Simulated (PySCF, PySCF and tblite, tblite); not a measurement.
# Furan, 2,5-dihydro- (C4H6O): conformers and averaged spectra, part 2 of 2

PySCF and tblite. Atoms count from 0.

## (7) The ensemble: properties at B3LYP/pcSseg-1 in tetrahydrofuran

Job settings and geometry (Å):

```
{"job": {"study": "conf", "smiles": "C1=CCOC1", "search": {"seed": 4016, "n_embed": 60, "ff_keep": 14, "window": 1.0, "nmax": 7, "temps": [100, 250, 273.15, 298.15, 350], "t_ref": 298.15, "order": 0.001, "w0": 100.0}, "level": {"nmr": {"xc": "B3LYP", "basis": "pcSseg-1", "solvent": "tetrahydrofuran"}, "sp": {"xc": "B3LYP", "basis": "def2-TZVP", "solvent": "tetrahydrofuran"}, "j": {"xc": "B3LYP", "basis": "pcJ-1"}, "uv": {"xc": "CAM-B3LYP", "basis": "def2-SVPD", "nstates": 6, "ntriplets": 0, "solvent": "tetrahydrofuran"}}, "kind": "conf"}, "charge": 0, "multiplicity": 1}
C      0.550311    -0.896317     0.370935
C      1.090808     0.234873    -0.043950
C      0.010370     1.183324    -0.461569
O     -1.209087     0.488047    -0.248333
C     -0.940671    -0.806917     0.268372
H      1.043753    -1.777095     0.735622
H      2.130340     0.496727    -0.098642
H      0.017867     2.105797     0.136588
H      0.094106     1.463047    -1.521499
H     -1.428895    -0.921778     1.246842
H     -1.353478    -1.567037    -0.410328
```

Output:

```text
conformer  sym    E(xTB)   E(DFT)   G(298.15 K)  weight  dipole/D
    1     C2v     0.000    0.000    0.000   1.0000    1.996

mean shielding (ppm) by class
class atoms           100 K      250 K   273.15 K   298.15 K      350 K
  0 C  0,1           47.419     47.419     47.419     47.419     47.419
  1 C  2,4           98.179     98.179     98.179     98.179     98.179
  2 O  3            309.787    309.787    309.787    309.787    309.787
  3 H  5,6           25.738     25.738     25.738     25.738     25.738
  4 H  7,8,9         26.653     26.653     26.653     26.653     26.653
```

Wall time 40 s (1 thread of Arm Neoverse V1, shared host). This counts the runs that the step sums up.

The search (ETKDG and KDG, MMFF94s, GFN2-xTB) embedded 60 structures, kept 1 distinct ones after the force field and 1 after xTB; 1 was carried on (window 1.0 kcal/mol at the search's own energies). Energies: B3LYP/def2-TZVP in tetrahydrofuran with D3(BJ).

Conformer by conformer (298 K):

| no. | group | mirror pair | ΔE xTB | ΔE DFT | ΔG | weight (%) | μ (D) | A, B, C (GHz) |
| --- | --- | --- | --- | --- | --- | --- | --- | --- |
| 1 | C2v | no | 0.00 | 0.00 | 0.00 | 100.0 | 2.00 | 8.13, 7.96, 4.24 |

Energies in kcal/mol. ΔG holds xTB vibrations and rotation, symmetry numbers and mirror pairs.

Shifts against references run at the same level (1H TMS 31.81, 13C TMS 182.7 ppm of shielding), by class of atoms, at 298 K:

```csv
atoms,environment,average
"C0, C1",alkene CH,135.2
"C2, C4",allylic sp3 CH2 bonded to O,84.5
"H5, H6",hydrogen on an alkene CH,6.07
"H7, H8, H9, H10",hydrogen on an allylic sp3 CH2 bonded to O,5.16
O3,ether oxygen,309.8 (σ)
```

Couplings (Hz, B3LYP/pcJ-1; one pair named for each class), from conformers that hold 100 % of the weight:

| pair | bonds | average |
| --- | --- | --- |
| C0–H5 | 1 | 174.8 |
| C2–H7 | 1 | 151.5 |
| C0–C1 | 1 | 78.0 |
| C0–C4 | 1 | 39.6 |
| C2–O3 | 1 | 24.1 |
| H7–H8 | 2 | -14.6 |
| C2–H6 | 2 | 12.9 |
| O3–H7 | 2 | -9.7 |
| C0–H9 | 2 | -4.5 |
| C0–H6 | 2 | 4.0 |
| C0–O3 | 2 | 1.1 |
| C2–H5 | 3 | 9.5 |
| H5–H6 | 3 | 7.0 |
| C0–H7 | 3 | 5.3 |
| H5–H9 | 3 | 2.3 |
| O3–H5 | 3 | -1.8 |
| C2–H9 | 3 | 0.8 |
| H7–H10 | 4 | 9.5 |
| H7–H9 | 4 | 6.1 |
| H5–H7 | 4 | -3.3 |

Effective distances for nuclear Overhauser effects, ⟨r⁻⁶⟩^(−1/6) over all pairs of two classes (Å): H5···H7 2.95.

Lowest and brightest singlet by conformer (CAM-B3LYP/def2-SVPD in tetrahydrofuran): no. 1 6.45 and 8.01 eV.

## (8) Shieldings, conformer 1: wB97X/6-311+G(2d,p)

Job settings and geometry (Å):

```
{"job": {"xc": "wB97X", "basis": "6-311+G(2d,p)", "kind": "nmr", "pop": false}, "charge": 0, "multiplicity": 1}
C      0.550311    -0.896317     0.370935
C      1.090808     0.234873    -0.043950
C      0.010370     1.183324    -0.461569
O     -1.209087     0.488047    -0.248333
C     -0.940671    -0.806917     0.268372
H      1.043753    -1.777095     0.735622
H      2.130340     0.496727    -0.098642
H      0.017867     2.105797     0.136588
H      0.094106     1.463047    -1.521499
H     -1.428895    -0.921778     1.246842
H     -1.353478    -1.567037    -0.410328
```

Output:

```text
coarse grid: 9152 points
cycle   1  E = -231.1536266240  dE =  1.006e+00  |g| = 5.967e-01  |ddm| = 3.114e+00
cycle   2  E = -231.1526140414  dE =  1.013e-03  |g| = 6.591e-01  |ddm| = 7.823e-01
cycle   3  E = -231.2235187195  dE = -7.090e-02  |g| = 4.729e-02  |ddm| = 3.866e-01
cycle   4  E = -231.2240096085  dE = -4.909e-04  |g| = 1.704e-02  |ddm| = 7.148e-02
cycle   5  E = -231.2240858379  dE = -7.623e-05  |g| = 4.657e-03  |ddm| = 2.019e-02
cycle   6  E = -231.2240918834  dE = -6.046e-06  |g| = 5.279e-04  |ddm| = 7.592e-03
final grid: 88272 points
cycle   7  E = -231.2244186070  dE = -1.148e-04  |g| = 2.699e-03  |ddm| = 6.774e-02
cycle   8  E = -231.2244201536  dE = -1.547e-06  |g| = 4.819e-04  |ddm| = 1.088e-02
cycle   9  E = -231.2244202385  dE = -8.485e-08  |g| = 2.782e-04  |ddm| = 2.333e-03
cycle  10  E = -231.2244202558  dE = -1.732e-08  |g| = 8.965e-05  |ddm| = 4.152e-04
cycle  11  E = -231.2244202580  dE = -2.185e-09  |g| = 3.002e-05  |ddm| = 1.904e-04
cycle  12  E = -231.2244202582  dE = -2.484e-10  |g| = 1.054e-05  |ddm| = 5.869e-05
converged SCF energy = -231.2244202582

GIAO shielding tensors (ppm)
atom      isotropic    diamagn.    paramagn.     s11        s22        s33       span
  0 C       59.064     253.622    -194.557    -50.039     77.905    149.327    199.366
  1 C       59.068     253.624    -194.556    -50.043     77.909    149.338    199.380
  2 C      112.977     241.218    -128.242     73.537    104.469    160.924     87.387
  3 O      312.111     379.774     -67.663    234.158    315.334    386.840    152.682
  4 C      112.974     241.226    -128.252     73.552    104.454    160.915     87.363
  5 H       25.992      29.725      -3.732     24.419     25.758     27.800      3.381
  6 H       25.992      29.724      -3.732     24.418     25.758     27.802      3.384
  7 H       27.092      29.754      -2.662     23.000     26.098     32.179      9.179
  8 H       27.093      29.752      -2.659     23.002     26.097     32.178      9.176
  9 H       27.091      29.755      -2.665     23.000     26.097     32.176      9.176
 10 H       27.092      29.754      -2.662     23.002     26.096     32.179      9.177
```

Wall time 14 s (1 thread of Arm Neoverse V1, shared host); peak memory 0.82 GiB.

Key values: HOMO -9.13 eV, LUMO 2.01 eV; dipole 1.73 D.

## (9) Single-point energy, conformer 1: CAM-B3LYP/pcseg-1

The job, as its differences from that of step 8:

```diff
@@ -1,2 +1,2 @@
-{"job": {"xc": "wB97X", "basis": "6-311+G(2d,p)", "kind": "nmr", "pop": false}, "charge": 0, "multiplicity": 1}
+{"job": {"xc": "CAM-B3LYP", "basis": "pcseg-1", "kind": "sp"}, "charge": 0, "multiplicity": 1}
 C      0.550311    -0.896317     0.370935
```

Output:

```text
coarse grid: 9152 points
cycle   1  E = -230.9468635194  dE =  8.987e-01  |g| = 5.317e-01  |ddm| = 3.259e+00
cycle   2  E = -230.9300137459  dE =  1.685e-02  |g| = 6.464e-01  |ddm| = 8.950e-01
cycle   3  E = -231.0041258072  dE = -7.411e-02  |g| = 4.429e-02  |ddm| = 4.753e-01
cycle   4  E = -231.0044862976  dE = -3.605e-04  |g| = 1.769e-02  |ddm| = 4.730e-02
cycle   5  E = -231.0045653009  dE = -7.900e-05  |g| = 4.242e-03  |ddm| = 2.030e-02
cycle   6  E = -231.0045699266  dE = -4.626e-06  |g| = 2.427e-04  |ddm| = 4.953e-03
final grid: 88272 points
cycle   7  E = -231.0575531294  dE = -1.902e-05  |g| = 3.499e-03  |ddm| = 1.293e-02
cycle   8  E = -231.0575531630  dE = -3.357e-08  |g| = 3.720e-03  |ddm| = 5.376e-03
cycle   9  E = -231.0575559909  dE = -2.828e-06  |g| = 4.261e-04  |ddm| = 2.546e-03
cycle  10  E = -231.0575560245  dE = -3.366e-08  |g| = 1.298e-04  |ddm| = 4.343e-04
cycle  11  E = -231.0575560281  dE = -3.533e-09  |g| = 1.040e-05  |ddm| = 1.241e-04
cycle  12  E = -231.0575560281  dE = -3.683e-11  |g| = 2.372e-06  |ddm| = 1.807e-05
converged SCF energy = -231.0575560281
```

Wall time 2.8 s (1 thread of Arm Neoverse V1, shared host); peak memory 0.54 GiB.

This run: HOMO -8.09 eV, LUMO 1.54 eV; dipole 1.78 D.

## (10) The ensemble: properties at wB97X/6-311+G(2d,p)

Job settings and geometry (Å):

```
{"job": {"study": "conf", "smiles": "C1=CCOC1", "search": {"seed": 4016, "n_embed": 60, "ff_keep": 14, "window": 1.0, "nmax": 7, "temps": [100, 250, 273.15, 298.15, 350], "t_ref": 298.15, "order": 0.001, "w0": 100.0}, "level": {"nmr": {"xc": "wB97X", "basis": "6-311+G(2d,p)"}, "sp": {"xc": "CAM-B3LYP", "basis": "pcseg-1"}, "change": "wB97X/6-311+G(2d,p); energies CAM-B3LYP/pcseg-1", "top": 4}, "kind": "conf"}, "charge": 0, "multiplicity": 1}
C      0.550311    -0.896317     0.370935
C      1.090808     0.234873    -0.043950
C      0.010370     1.183324    -0.461569
O     -1.209087     0.488047    -0.248333
C     -0.940671    -0.806917     0.268372
H      1.043753    -1.777095     0.735622
H      2.130340     0.496727    -0.098642
H      0.017867     2.105797     0.136588
H      0.094106     1.463047    -1.521499
H     -1.428895    -0.921778     1.246842
H     -1.353478    -1.567037    -0.410328
```

Output:

```text
conformer  sym    E(xTB)   E(DFT)   G(298.15 K)  weight  dipole/D
    1     C2v     0.000    0.000    0.000   1.0000    1.784

mean shielding (ppm) by class
class atoms           100 K      250 K   273.15 K   298.15 K      350 K
  0 C  0,1           59.066     59.066     59.066     59.066     59.066
  1 C  2,4          112.975    112.975    112.975    112.975    112.975
  2 O  3            312.111    312.111    312.111    312.111    312.111
  3 H  5,6           25.992     25.992     25.992     25.992     25.992
  4 H  7,8,9         27.092     27.092     27.092     27.092     27.092
```

It took 17 s on 1 thread of Arm Neoverse V1, shared host. This counts the runs that the step sums up.

Against the first level, at 298 K (shieldings, ppm; largest changes first):

| atoms | B3LYP/pcSseg-1 in tetrahydrofuran | wB97X/6-311+G(2d,p) | change |
| --- | --- | --- | --- |
| C2, C4 | 98.2 | 113.0 | +14.8 |
| C0, C1 | 47.4 | 59.1 | +11.6 |
| O3 | 309.8 | 312.1 | +2.3 |
| H7, H8, H9, H10 | 26.65 | 27.09 | +0.44 |
| H5, H6 | 25.74 | 25.99 | +0.25 |

Weights: from B3LYP/def2-TZVP in tetrahydrofuran energies 1: 100 %; from CAM-B3LYP/pcseg-1 energies 1: 100 % (with a dispersion term where the level has one and the same thermal terms, so they don't follow from the SCF energies alone). Times: 40 s and 17 s.

## (11) Outcome

The summary covers parts 1 to 2.

| quantity | value |
| --- | --- |
| conformers | 1; the first in weight is no. 1 (C2v), 100 % at 298 K |
| root-mean-square dipole | 2.00 D |
| averaged 13C shifts (B3LYP/pcSseg-1 in tetrahydrofuran) | 135.2, 84.5 ppm |
| averaged 1H shifts (B3LYP/pcSseg-1 in tetrahydrofuran) | 6.07, 5.16 ppm |

**Reading.** The search found one conformer in the window, so the averages are its own values. Going from B3LYP/pcSseg-1 in tetrahydrofuran to wB97X/6-311+G(2d,p) moves C2 most, by 14.8 ppm of raw shielding.
